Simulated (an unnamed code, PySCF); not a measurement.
Species: C6H14S, net charge 0, singlet state. SMILES: CCCCCSC
Coordinates optimised at B3LYP-D3(BJ)/def2-TZVP (unnamed code):
```xyz
21

C     -4.0240     0.6980    -0.4231
C     -2.6320     0.9168     0.1623
C     -1.6161    -0.1222    -0.3064
C     -0.2219     0.0896     0.2813
C      0.7784    -0.9545    -0.1996
S      2.4513    -0.8050     0.5000
C      3.0148     0.7162    -0.3087
H     -4.7289     1.4538    -0.0722
H     -4.0029     0.7437    -1.5147
H     -4.4186    -0.2814    -0.1420
H     -2.2738     1.9159    -0.1064
H     -2.6863     0.8977     1.2555
H     -1.5582    -0.1021    -1.4005
H     -1.9742    -1.1231    -0.0401
H      0.1313     1.0895     0.0140
H     -0.2688     0.0603     1.3732
H      0.8565    -0.9459    -1.2900
H      0.4490    -1.9549     0.0890
H      4.0565     0.8562    -0.0235
H      2.4446     1.5852     0.0166
H      2.9575     0.6218    -1.3938
```


Property: enthalpy of formation at 298 K (from the atomisation energy, B3LYP-D3(BJ)/def2-TZVP harmonic zero-point and thermal terms from PySCF, and the atoms' enthalpies of formation in the G2/97 table; no spin-orbit terms, and no core term in the frozen-core levels), in kJ/mol. Valence correlation only, unless marked. UHF or UKS for open shells. No spin-orbit coupling. No relativistic terms. The coupled-cluster limit lacks core correlation, which all-electron functionals hold. CBS marks a two-point X^-3 extrapolation of the correlation energy; Hartree-Fock from the larger set. [CCSD(T)-MP2]/basis is that difference in the basis named.

```csv
level,program,enthalpy of formation at 298 K (kJ/mol),minus last row
HF/STO-3G,unnamed code,284.3,406.2
PBE-D4/def2-TZVPD,unnamed code + dftd4,-255.6,-133.7
revPBE-D3(BJ)/def2-TZVPD,unnamed code + dftd3,-69.5,52.4
PBE0/def2-SVP,unnamed code,-195.5,-73.6
PBE0-D4/def2-TZVP,unnamed code + dftd4,-169.9,-48.0
BHLYP/def2-TZVPD,unnamed code,105.9,227.8
HSE06/def2-TZVPD,unnamed code,-142.6,-20.7
CAM-B3LYP-D3(BJ)/def2-TZVPD,unnamed code + dftd3,-139.5,-17.6
LC-wPBE/def2-TZVPD,unnamed code,-93.0,28.9
B2GP-PLYP-D3(BJ)/def2-TZVPD,unnamed code + dftd3,-19.6,102.3
MP2/6-31G*,unnamed code,515.7,637.6
MP2/aug-cc-pV(D+d)Z,unnamed code,290.5,412.4
MP2/cc-pV(T+d)Z,unnamed code,-6.9,115.0
SCS-MP2/6-31G,unnamed code,986.6,1108.5
CCSD/6-31G*,unnamed code,624.0,745.9
CCSD/aug-cc-pV(D+d)Z,unnamed code,441.1,563.0
CCSD/cc-pV(D+d)Z,unnamed code,495.9,617.8
CCSD/cc-pV(T+d)Z,unnamed code,157.3,279.2
CCSD(T)/STO-3G,unnamed code,-573.9,-452.0
"RI-MP2/CBS(cc-pV(T+d)Z,cc-pV(Q+d)Z)+[CCSD(T)-MP2]/cc-pV(D+d)Z",unnamed code,-131.5,-9.6
"RI-MP2/CBS(aug-cc-pV(T+d)Z,aug-cc-pV(Q+d)Z)+[CCSD(T)-MP2]/aug-cc-pV(T+d)Z",unnamed code,-121.9,0.0
```
